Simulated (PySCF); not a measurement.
The numbers are results of PySCF with TPSSh-D3(BJ)/def2-TZVP // CAM-B3LYP-D3(BJ)/def2-TZVP, not measurements. All species are isolated molecules in the gas phase. Excitations are Tamm–Dancoff values on a coarser integration grid. The basis has no diffuse functions, so Rydberg states are missing or too high.

Reference species (SMILES): `CC1CC1` (neutral, multiplicity 1).

The S1 excitation (TDA) comes out as 8.00 eV and the T1 excitation (TDA) is 7.79 eV.

Changed species: `C/C=C/C`.

Problem. Give the shifts of the S1 excitation (TDA) and T1 excitation (TDA).

Solution. the S1 excitation (TDA) falls by 0.72 eV, to 7.28 eV; the T1 excitation (TDA) falls by 3.31 eV, to 4.48 eV.
